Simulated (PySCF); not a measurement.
**TDDFT excited states: [C5H2N]+**

Species: C₅H₂N (charge +1).
SMILES with atom numbers: `[CH:1]#[C:2][C:3]#[C:4][C:5]#[NH+:6]` (hydrogens: H7 on C1; H8 on N6)

Computed with PySCF, TDDFT CAM-B3LYP/def2-SVPD, vertical, gas phase, core orbitals frozen in the response. Isolated species at its PBE0-D3(BJ)/def2-SVP geometry, gas phase.

Problem. Predict the UV-vis stick spectrum at this level.

Solution. 

```tsv
state	E (eV)	E (hartree)	f	symmetry	main configurations (H = HOMO, L = LUMO)
S1	3.32	0.1219	0.0000	–	H-1/H→L/L+1 (≥94%)
S2	3.49	0.1283	0.0000	–	H-1/H→L/L+1 (≥88%)
S3	3.49	0.1283	0.0000	–	H-1/H→L/L+1 (≥88%)
S4	5.81	0.2134	0.0000	–	H-3/H-2→L/L+1 (≥78%)
S5	6.07	0.2229	0.0000	–	H-3/H-2→L/L+1 (≥70%)
S6	6.07	0.2229	0.0000	–	H-3/H-2→L/L+1 (≥70%)
S7	6.52	0.2396	2.176	Σ+	H-1/H→L/L+1 (≥91%)
S8	7.80	0.2867	0.0000	–	H-1/H→L+3 (≥35%), H-1/H→L+4 (≥35%)
S9	7.92	0.2910	0.0000	–	H-1/H→L+4 (≥42%), H-1/H→L+3 (≥30%)
S10	7.92	0.2910	0.0000	–	H-1/H→L+4 (≥42%), H-1/H→L+3 (≥30%)
```

Triplets (Tamm–Dancoff): T1 2.74 eV, H-1/H→L/L+1 (≥90%); T2 3.03 eV, H-1/H→L/L+1 (≥83%); T3 3.03 eV, H-1/H→L/L+1 (≥83%).

The lowest singlet lies at 3.32 eV (374 nm, ultraviolet) and is dark (f under 0.0005); its leading configuration is HOMO-1/HOMO→LUMO/LUMO+1 (≥94%). The strongest level in the table is S7 at 6.52 eV (190 nm, f = 2.176). S2/S3, S5/S6 and S9/S10 lie within about 0.01 eV of each other in each set; the point group C∞v has degenerate representations, and within a degenerate level the listed configurations can mix freely. Löwdin shares by element: HOMO (one of a set within 0.03 eV) carbon 84% or more (atoms not listed hold the other 16%); LUMO (one of a set within 0.03 eV) carbon 55% or more, nitrogen 18% (atoms not listed hold the other 26%). Orbital energies (eV): HOMO-3 -17.17, HOMO-2 -17.17, HOMO-1 -14.37, HOMO -14.37, LUMO -7.08, LUMO+1 -7.08, LUMO+2 -2.93. The listed states span 4.60 eV, and the widest gap between neighbours is 2.32 eV (S3 to S4). Of the 10 states listed, 1 reaches f = 0.01 and 9 stay under 0.0005. No computed singlet lies in the visible range (380 to 750 nm); the lowest, at 374 nm, stands 0.06 eV above its violet end (3.26 eV); a Tamm–Dancoff triplet lies at 453 nm, without intensity as long as spin–orbit coupling is left out. All these states lie below the vertical ionisation energy of 15.26 eV (ΔSCF). Symmetry labels in C∞v follow from the direction of the transition dipole and are given only for states with f of 0.002 or more. Orbitals of the list HOMO-3 to LUMO+2 that lie within 0.01 eV of each other are written together with a slash and their weights summed (≥ marks a lower bound); for degenerate orbitals outside that list single weights are arbitrary. The window holds the lowest 10 singlets.

Time: 30 s wall; peak memory 0.64 GiB. Hardware: an Arm Neoverse V2 with one thread (shared host).
